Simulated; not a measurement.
Input file:

```yaml
crystal:
  periodic: [false, false, false]
  atoms:
    - {symbol: Be, position_ang: [0.000000, 0.000000, 2.424143]}
    - {symbol: Mg, position_ang: [0.000000, 0.000000, -0.160571]}
    - {symbol: H, position_ang: [0.000000, 0.000000, -2.263571]}
basis:
  gaussian: {orbitals: def2-TZVPP}
magnetization: {spin_polarized: false, initial_magnetization: 1}
correlation: {method: fci, electrons: all}
```

```sh
$ dft run in.yaml --threads 1 --pin off --events-out ev --progress --plain --max-ram 2393MiB
```

(1) One thing in this input was set wrong on purpose, beside settings that are merely unusual. What is the gravest fault, and what does the program do?

Answers

(1) Too large for memory. How the run ends: out of memory.
```
892 factors; integrals over basis functions are off by at most 1.4e-7 eV
mean field evaluation 1: about -5841.5677 eV, gradient 7.2e0 eV
mean field evaluation 2: about -5841.5689 eV, gradient 7.2e0 eV
mean field evaluation 4: about -5842.6284 eV, gradient 2.1e0 eV
mean field evaluation 8: about -5842.9814 eV, gradient 1.7e-1 eV
mean field evaluation 16: about -5841.7449 eV, gradient 2.0e-1 eV
mean field evaluation 32: about -5842.9807 eV, gradient 2.7e-1 eV
mean field -5842.98209366 eV, -214.7256314264 hartree, gradient 2.5e-6 eV, S^2 0.750000; 7 other end points of the search recorded, 0 dependent functions left out
mean field evaluation 64: about -5843.0369 eV, gradient 2.7e-1 eV
mean field evaluation 96: about -5842.4708 eV, gradient 1.3e0 eV
reference -5842.98209366 eV, -214.7256314264 hartree; 9, 8 occupied and 56, 57 virtual orbitals, 892 factors
Error: with its determinants' occupation strings, the run needs 2426.93 GiB of memory, and 2.33 GiB are given
refused for memory
```

The run behind this (3 atoms in its input) lasted 2.4 s of wall time on one thread of AMD EPYC 7B13. The host was shared, and the program was a development build.
